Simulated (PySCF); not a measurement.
**CH4O (methanol): BCCD(T)/STO-3G**

Aim: the energy change on altering one bond length of CH4O (methanol) at BCCD(T)/STO-3G, from 2 runs. The job is set up through a Python script.

Program for the calculation: PySCF 2.14.0.

8 further runs of the same task are left out: 8 set aside as unsound or not needed.

**1. The system as given**

The species is CH4O (6 atoms), meant as a singlet with charge 0. As SMILES, `CO`. Geometry: relaxed at PBE0-D4/def2-TZVP.

Bond lengths: C1–O2 1.409 Å, C1–H3 1.090 Å, C1–H4 1.097 Å, C1–H5 1.097 Å, O2–H6 0.959 Å. Angles: C1–O2–H6 108.5°, O2–C1–H3 107.0°, O2–C1–H4 112.4°, O2–C1–H5 112.4°, H3–C1–H4 108.1°, H3–C1–H5 108.1°, H4–C1–H5 108.6°.

**2. The energy at BCCD(T)/STO-3G**

The input, start.xyz:

```xyz
6

C     -0.088400    -0.207400    -0.275700
O     -0.165000     0.316500     1.030100
H     -0.864700    -0.968400    -0.360900
H      0.878800    -0.683600    -0.479200
H     -0.272700     0.554400    -1.043400
H      0.512100     0.988500     1.129100
```

The input, input.py:

```python
from pyscf import gto, cc
from pyscf.cc.bccd import bccd_kernel_

mol = gto.Mole()
mol.atom = 'start.xyz'
mol.charge = 0
mol.max_memory = 1860
mol.basis = 'sto-3g'
mol.verbose = 3
mol.build()

mf = mol.RHF()
mf.conv_tol = 1e-10
mf.kernel()
if not mf.converged:
    mf = mf.newton().run(mf.mo_coeff, mf.mo_occ)

mycc = cc.CCSD(mf, frozen=2).run()
mycc = bccd_kernel_(mycc, diis=True)
e_t = mycc.ccsd_t()
energy = mycc.e_tot + e_t
print(f'total energy: {energy:.8f} hartree')
```

Started as:

```bash
$ OMP_NUM_THREADS=1 python input.py
```

Standard output:

```text
converged SCF energy = -113.546797110374
E(CCSD) = -113.6640192715836  E_corr = -0.1172221612094338
BCCD loop starts.

******** <class 'pyscf.cc.ccsd.CCSD'> ********
CC2 = 0
CCSD nocc = 7, nmo = 12
frozen orbitals 2
max_cycle = 50
direct = 0
conv_tol = 1e-07
conv_tol_normt = 1e-05
diis_space = 6
diis_start_cycle = 0
diis_start_energy_diff = 1e+09
Init E_corr(CCSD) = -0.117076210404104
cycle = 1  E_corr(CCSD) = -0.11843711906565  dE = -0.00136090866  norm(t1,t2) = 0.0185852
cycle = 2  E_corr(CCSD) = -0.118033360641144  dE = 0.000403758425  norm(t1,t2) = 0.00355691
cycle = 3  E_corr(CCSD) = -0.11800646251621  dE = 2.68981249e-05  norm(t1,t2) = 0.00175979
cycle = 4  E_corr(CCSD) = -0.11795375039893  dE = 5.27121173e-05  norm(t1,t2) = 0.000596986
cycle = 5  E_corr(CCSD) = -0.117954148851286  dE = -3.98452356e-07  norm(t1,t2) = 9.45e-05
cycle = 6  E_corr(CCSD) = -0.117953825182864  dE = 3.23668421e-07  norm(t1,t2) = 2.68974e-05
cycle = 7  E_corr(CCSD) = -0.117953434988162  dE = 3.90194702e-07  norm(t1,t2) = 8.28235e-06
cycle = 8  E_corr(CCSD) = -0.117953373718476  dE = 6.12696865e-08  norm(t1,t2) = 1.51592e-06
CCSD converged
E(CCSD) = -113.663884415358  E_corr = -0.1179533737184755
BCC iter:    0  E:    -113.663884415358  dE:    1.349e-04  |t1|:    2.386e-03

******** <class 'pyscf.cc.ccsd.CCSD'> ********
CC2 = 0
CCSD nocc = 7, nmo = 12
frozen orbitals 2
max_cycle = 50
direct = 0
conv_tol = 1e-07
conv_tol_normt = 1e-05
diis_space = 6
diis_start_cycle = 0
diis_start_energy_diff = 1e+09
Init E_corr(CCSD) = -0.117879623103453
cycle = 1  E_corr(CCSD) = -0.117769575752758  dE = 0.000110047351  norm(t1,t2) = 0.0022922
cycle = 2  E_corr(CCSD) = -0.117807007413939  dE = -3.74316612e-05  norm(t1,t2) = 0.000289232
cycle = 3  E_corr(CCSD) = -0.117812067498746  dE = -5.06008481e-06  norm(t1,t2) = 8.57978e-05
cycle = 4  E_corr(CCSD) = -0.117815317157337  dE = -3.24965859e-06  norm(t1,t2) = 2.36965e-05
cycle = 5  E_corr(CCSD) = -0.117815882493455  dE = -5.65336118e-07  norm(t1,t2) = 8.41206e-06
cycle = 6  E_corr(CCSD) = -0.117815929441232  dE = -4.69477771e-08  norm(t1,t2) = 1.83598e-06
CCSD converged
E(CCSD) = -113.6638971424336  E_corr = -0.1178159294412324
BCC iter:    1  E:    -113.663897142434  dE:   -1.273e-05  |t1|:    2.005e-04

******** <class 'pyscf.cc.ccsd.CCSD'> ********
CC2 = 0
CCSD nocc = 7, nmo = 12
frozen orbitals 2
max_cycle = 50
direct = 0
conv_tol = 1e-07
conv_tol_normt = 1e-05
diis_space = 6
diis_start_cycle = 0
diis_start_energy_diff = 1e+09
Init E_corr(CCSD) = -0.117820375278505
cycle = 1  E_corr(CCSD) = -0.117829157560764  dE = -8.78228226e-06  norm(t1,t2) = 0.000181779
cycle = 2  E_corr(CCSD) = -0.117826186689793  dE = 2.97087097e-06  norm(t1,t2) = 2.10598e-05
cycle = 3  E_corr(CCSD) = -0.117825841065283  dE = 3.4562451e-07  norm(t1,t2) = 6.0942e-06
cycle = 4  E_corr(CCSD) = -0.1178255868526  dE = 2.54212683e-07  norm(t1,t2) = 1.70323e-06
cycle = 5  E_corr(CCSD) = -0.117825543264461  dE = 4.35881388e-08  norm(t1,t2) = 6.1713e-07
CCSD converged
E(CCSD) = -113.6638960717278  E_corr = -0.1178255432644612
BCC iter:    2  E:    -113.663896071728  dE:    1.071e-06  |t1|:    4.219e-06
CCSD(T) correction = -0.000855462520535047
total energy: -113.66475153 hartree
```

Wall time 0.8 s (1 thread of Arm Neoverse V2, shared host); peak memory 0.12 GiB.

**3. The distorted shape**

The input, job.py:

```python
from pyscf import gto, scf, cc
from pyscf.cc.bccd import bccd_kernel_

mol = gto.M(
    atom='''
C       -0.050100      -0.469353      -0.928608
O       -0.165000       0.316500       1.030100
H       -0.826400      -1.230353      -1.013808
H        0.917100      -0.945553      -1.132108
H       -0.234400       0.292447      -1.696308
H        0.512100       0.988500       1.129100
''',
    charge=0,
    basis='sto-3g',
    max_memory=1860,
    verbose=3,
)

mf = scf.RHF(mol)
mf.conv_tol = 1e-10
mf.kernel()
if not mf.converged:
    mf = mf.newton().run(mf.mo_coeff, mf.mo_occ)

mycc = cc.CCSD(mf, frozen=2).run()
mycc = bccd_kernel_(mycc, diis=True)
e_t = mycc.ccsd_t()
energy = mycc.e_tot + e_t
print('Final energy', energy)
```

Started as:

```bash
$ OMP_NUM_THREADS=1 python job.py
```

Standard output:

```text
converged SCF energy = -113.361211187815
E(CCSD) = -113.5592736557892  E_corr = -0.1980624679741438
BCCD loop starts.

******** <class 'pyscf.cc.ccsd.CCSD'> ********
CC2 = 0
CCSD nocc = 7, nmo = 12
frozen orbitals 2
max_cycle = 50
direct = 0
conv_tol = 1e-07
conv_tol_normt = 1e-05
diis_space = 6
diis_start_cycle = 0
diis_start_energy_diff = 1e+09
Init E_corr(CCSD) = -0.196814629408246
cycle = 1  E_corr(CCSD) = -0.202599622489675  dE = -0.00578499308  norm(t1,t2) = 0.0658213
cycle = 2  E_corr(CCSD) = -0.200903593838573  dE = 0.00169602865  norm(t1,t2) = 0.0144106
cycle = 3  E_corr(CCSD) = -0.201252484220447  dE = -0.000348890382  norm(t1,t2) = 0.00617456
cycle = 4  E_corr(CCSD) = -0.201179376537279  dE = 7.31076832e-05  norm(t1,t2) = 0.00313524
cycle = 5  E_corr(CCSD) = -0.20109924794688  dE = 8.01285904e-05  norm(t1,t2) = 0.000937114
cycle = 6  E_corr(CCSD) = -0.201079632633683  dE = 1.96153132e-05  norm(t1,t2) = 0.000189562
cycle = 7  E_corr(CCSD) = -0.201070383182264  dE = 9.24945142e-06  norm(t1,t2) = 6.27866e-05
cycle = 8  E_corr(CCSD) = -0.201069187649608  dE = 1.19553266e-06  norm(t1,t2) = 1.44214e-05
cycle = 9  E_corr(CCSD) = -0.201068830655537  dE = 3.56994071e-07  norm(t1,t2) = 4.79355e-06
cycle = 10  E_corr(CCSD) = -0.201068813164138  dE = 1.74913983e-08  norm(t1,t2) = 1.72896e-06
CCSD converged
E(CCSD) = -113.5592781898622  E_corr = -0.2010688131641385
BCC iter:    0  E:    -113.559278189862  dE:   -4.534e-06  |t1|:    1.674e-02

******** <class 'pyscf.cc.ccsd.CCSD'> ********
CC2 = 0
CCSD nocc = 7, nmo = 12
frozen orbitals 2
max_cycle = 50
direct = 0
conv_tol = 1e-07
conv_tol_normt = 1e-05
diis_space = 6
diis_start_cycle = 0
diis_start_energy_diff = 1e+09
Init E_corr(CCSD) = -0.200449296835051
cycle = 1  E_corr(CCSD) = -0.199457462997222  dE = 0.000991833838  norm(t1,t2) = 0.0223499
cycle = 2  E_corr(CCSD) = -0.200084045886508  dE = -0.000626582889  norm(t1,t2) = 0.00462398
cycle = 3  E_corr(CCSD) = -0.199989687945487  dE = 9.4357941e-05  norm(t1,t2) = 0.00135992
cycle = 4  E_corr(CCSD) = -0.200011284050812  dE = -2.15961053e-05  norm(t1,t2) = 0.000247179
cycle = 5  E_corr(CCSD) = -0.200017687961004  dE = -6.40391019e-06  norm(t1,t2) = 8.96731e-05
cycle = 6  E_corr(CCSD) = -0.2000222933914  dE = -4.6054304e-06  norm(t1,t2) = 4.21201e-05
cycle = 7  E_corr(CCSD) = -0.200022588509814  dE = -2.95118414e-07  norm(t1,t2) = 8.60228e-06
cycle = 8  E_corr(CCSD) = -0.200022386277634  dE = 2.02232179e-07  norm(t1,t2) = 2.59746e-06
cycle = 9  E_corr(CCSD) = -0.20002230066422  dE = 8.56134142e-08  norm(t1,t2) = 9.03455e-07
CCSD converged
E(CCSD) = -113.5593010319639  E_corr = -0.2000223006642201
BCC iter:    1  E:    -113.559301031964  dE:   -2.284e-05  |t1|:    2.880e-03

******** <class 'pyscf.cc.ccsd.CCSD'> ********
CC2 = 0
CCSD nocc = 7, nmo = 12
frozen orbitals 2
max_cycle = 50
direct = 0
conv_tol = 1e-07
conv_tol_normt = 1e-05
diis_space = 6
diis_start_cycle = 0
diis_start_energy_diff = 1e+09
Init E_corr(CCSD) = -0.200045549093833
cycle = 1  E_corr(CCSD) = -0.200201721435262  dE = -0.000156172341  norm(t1,t2) = 0.00333077
cycle = 2  E_corr(CCSD) = -0.200114370052158  dE = 8.73513831e-05  norm(t1,t2) = 0.000686328
cycle = 3  E_corr(CCSD) = -0.200129546581419  dE = -1.51765293e-05  norm(t1,t2) = 0.000193968
cycle = 4  E_corr(CCSD) = -0.200127643858247  dE = 1.90272317e-06  norm(t1,t2) = 2.57195e-05
cycle = 5  E_corr(CCSD) = -0.200127150315761  dE = 4.93542486e-07  norm(t1,t2) = 9.00429e-06
cycle = 6  E_corr(CCSD) = -0.200126621636923  dE = 5.28678838e-07  norm(t1,t2) = 4.87195e-06
cycle = 7  E_corr(CCSD) = -0.200126542970494  dE = 7.86664291e-08  norm(t1,t2) = 1.09783e-06
CCSD converged
E(CCSD) = -113.5592947828613  E_corr = -0.2001265429704936
BCC iter:    2  E:    -113.559294782861  dE:    6.249e-06  |t1|:    3.346e-05

******** <class 'pyscf.cc.ccsd.CCSD'> ********
CC2 = 0
CCSD nocc = 7, nmo = 12
frozen orbitals 2
max_cycle = 50
direct = 0
conv_tol = 1e-07
conv_tol_normt = 1e-05
diis_space = 6
diis_start_cycle = 0
diis_start_energy_diff = 1e+09
Init E_corr(CCSD) = -0.200126475635128
cycle = 1  E_corr(CCSD) = -0.200126526370668  dE = -5.073554e-08  norm(t1,t2) = 2.98663e-05
cycle = 2  E_corr(CCSD) = -0.200126750653855  dE = -2.24283187e-07  norm(t1,t2) = 5.70175e-06
cycle = 3  E_corr(CCSD) = -0.200126614251546  dE = 1.36402309e-07  norm(t1,t2) = 1.19214e-06
cycle = 4  E_corr(CCSD) = -0.200126616827408  dE = -2.575862e-09  norm(t1,t2) = 3.87374e-07
CCSD converged
E(CCSD) = -113.5592950778212  E_corr = -0.2001266168274079
BCC iter:    3  E:    -113.559295077821  dE:   -2.950e-07  |t1|:    1.115e-06
CCSD(T) correction = -0.00135839588071863
Final energy -113.56065347370198
```

Wall time 0.93 s (1 thread of Arm Neoverse V2, shared host); peak memory 0.1 GiB.

**4. Summary of results**

At BCCD(T)/STO-3G, 2 core orbitals frozen:

| quantity | value |
| --- | --- |
| first shape: total energy | -113.66475 Eh |
| first shape: correlation energy (2 core orbitals frozen) | -118.0 mEh |
| first shape: (T) correction | -0.86 mEh |
| distorted shape: total energy | -113.56065 Eh |
| distorted shape: correlation energy (2 core orbitals frozen) | -199.4 mEh |
| distorted shape: (T) correction | -1.36 mEh |
| energy change with the C1–O2 bond stretched from 1.409 to 2.114 Å | 2.833 eV |

In words: With the C1–O2 bond stretched from 1.409 to 2.114 Å the energy rises by 2.83 eV (65 kcal/mol). The first shape isn't relaxed at this level, so the change isn't measured from a minimum. A restricted reference can't describe the breaking bond well at this length. The minimal basis adds a large error of its own. The triples (first shape) make up 0.7 % of the correlation energy. The triples (distorted shape) make up 0.7 % of the correlation energy.
